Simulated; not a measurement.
A nudged elastic band was laid between two geometries of BFH₂O (5 atoms, charge 0, multiplicity 1).

Level of theory: RKS PBE-D4/def2-SVP.

```
movable images  : 5
climbing image  : yes
spring          : 5.0 eV/Å²
optimiser       : quadratic models (default)
start path      : through a guess of the saddle point
force threshold : 0.03 eV/Å
iteration limit : 60
end points      : relaxed
```

First end point:

```xyz
5
Properties=species:S:1:pos:R:3
B 0.385 -0.015 0.084
O 0.578 -0.119 1.419
H -0.263 -0.210 1.907
H 1.341 0.104 -0.651
F -0.857 -0.042 -0.427
```

Last end point:

```xyz
5
Properties=species:S:1:pos:R:3
B -0.251 -0.487 -0.791
O 0.763 0.380 1.320
H 0.517 -0.421 1.825
H 1.482 0.038 0.751
F -1.326 0.208 -0.774
```

Which bonds break or form, and what moves?

Bonds broken: B1–O2, B1–H4. Bonds formed: O2–H4. BFH2O becomes BF + H2O.

Give the energies along the band, and the barrier.

The run converged. The highest image is number 4 of 0 to 6, 4.43 eV above the first end and 0.50 eV above the last; the last end lies 3.93 eV above the first. Neighbouring images differ by up to 2.0 eV, so the band resolves the path poorly. A vibrational analysis at the climbing image gives one clearly imaginary mode, 1212i cm⁻¹: a first-order saddle point. The orbitals stay closed-shell, which can raise the energy where a bond breaks towards radicals; this wasn't checked here.

| image | path coordinate (Å) | energy (eV) | B1–O2 (Å) | B1–H4 (Å) | O2–H4 (Å) |
| --- | --- | --- | --- | --- | --- |
| 0 | 0.00 | 0.00 | 1.35 | 1.21 | 2.22 |
| 1 | 0.44 | 0.29 | 1.35 | 1.21 | 2.13 |
| 2 | 0.88 | 1.14 | 1.36 | 1.21 | 1.93 |
| 3 | 1.32 | 3.12 | 1.45 | 1.27 | 1.53 |
| 4 | 1.76 | 4.43 | 1.64 | 1.50 | 1.13 |
| 5 | 2.35 | 3.98 | 2.22 | 2.09 | 0.98 |
| 6 | 2.94 | 3.93 | 2.50 | 2.38 | 0.98 |

What is the geometry of the highest image?


```xyz
5
Properties=species:S:1:pos:R:3
B 0.136 0.053 -0.440
O 0.639 0.260 1.103
H 0.219 -0.380 1.738
H 1.369 -0.206 0.374
F -1.177 -0.008 -0.443
```

The run took 99 s on 1 thread of AMD EPYC 7R43 64-Core Processor (Zen 3), with other jobs on the host, peak memory 0.11 GiB.
